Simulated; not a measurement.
MgSiN₂ (Pna2₁, No. 33)

All values below come from r²SCAN+rVV10 (plane waves, PAW).

Settings: plane-wave cutoff 560 eV, 6×6×8 k mesh (along the axes of the cell as run), Fermi–Dirac smearing 0.01 eV, scalar-relativistic PAW data made under PBE.

Cell (relaxed at this level):

```cif
data_Mg4N8Si4
_chemical_formula_sum 'Si4 Mg4 N8'
_space_group_name_H-M_alt 'Pna21'
_space_group_IT_number 33
_space_group_name_Hall 'P 2c -2n'
_cell_length_a 5.26305
_cell_length_b 6.44679
_cell_length_c 4.97646
_cell_angle_alpha 90.000
_cell_angle_beta 90.000
_cell_angle_gamma 90.000
loop_
_atom_site_label
_atom_site_type_symbol
_atom_site_symmetry_multiplicity
_atom_site_Wyckoff_symbol
_atom_site_fract_x
_atom_site_fract_y
_atom_site_fract_z
_atom_site_occupancy
Si1 Si 4 a 0.07029 0.12545 0.99966 1
Mg1 Mg 4 a 0.41574 0.12279 0.48731 1
N1 N 4 a 0.10900 0.65549 0.40995 1
N2 N 4 a 0.04857 0.09550 0.34708 1
```

```json
{
 "band_gap": "4.75 eV (on the SCF k mesh)"
}
```

Computed values are for the static lattice.
